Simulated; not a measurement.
Input file:

```yaml
crystal:
  periodic: [false, false, false]
  atoms:
    - {symbol: Al, position_ang: [-0.008431, -0.164785, 1.872649]}
    - {symbol: Al, position_ang: [-0.009265, 0.186953, -0.703618]}
    - {symbol: N, position_ang: [0.038699, -0.119434, -2.457139]}
    - {symbol: H, position_ang: [-0.064077, 1.066293, 2.851529]}
basis:
  gaussian: {orbitals: "6-31G*"}
magnetization: {spin_polarized: false, initial_magnetization: 2}
correlation: {active_space: {window: {electrons: 4, orbitals: 4}, states: [{multiplicity: 3, irrep: E1u, weights: [1]}]}}
```

```sh
$ dft run in.yaml --threads 1 --pin off --events-out ev --progress --plain --max-ram 2393MiB
```

Q: What does the program do with this input?

A: Stopped by an error. The input was made wrong on purpose (irrep not in the group), so the run isn't a sound calculation of what was asked.
```
916 factors; integrals over basis functions are off by at most 1.8e-7 eV
mean field evaluation 1: about -14642.9412 eV, gradient 5.3e1 eV
mean field evaluation 2: about -14642.9637 eV, gradient 5.3e1 eV
mean field evaluation 4: about -14651.0407 eV, gradient 2.9e1 eV
mean field evaluation 8: about -14657.7009 eV, gradient 1.6e0 eV
mean field evaluation 16: about -14658.2387 eV, gradient 4.8e-1 eV
mean field evaluation 32: about -14653.1756 eV, gradient 2.2e1 eV
mean field evaluation 64: about -14658.1220 eV, gradient 1.4e0 eV
mean field evaluation 96: about -14657.8076 eV, gradient 1.4e0 eV
mean field evaluation 128: about -14650.8862 eV, gradient 1.3e1 eV
mean field evaluation 160: about -14658.1783 eV, gradient 1.8e0 eV
mean field evaluation 192: about -14658.5565 eV, gradient 7.4e-1 eV
mean field evaluation 224: about -14658.2484 eV, gradient 1.0e-1 eV
mean field evaluation 256: about -14658.2459 eV, gradient 3.8e-1 eV
mean field -14658.56362316 eV, -538.6922772199 hartree, gradient 1.7e-6 eV, S^2 2.000000; 21 other end points of the search recorded, 0 dependent functions left out
reference -14658.56362316 eV, -538.6922772199 hartree; 18, 16 occupied and 37, 39 virtual orbitals, 916 factors
Error: the irrep E1u is not accepted for these orbitals, which take A, or 1 to 1
```

Cost: a run of the calculation behind this (4 atoms in its input) lasted 4.7 s of wall time on one thread of Arm Neoverse V1. The host was shared, and the program was a development build.
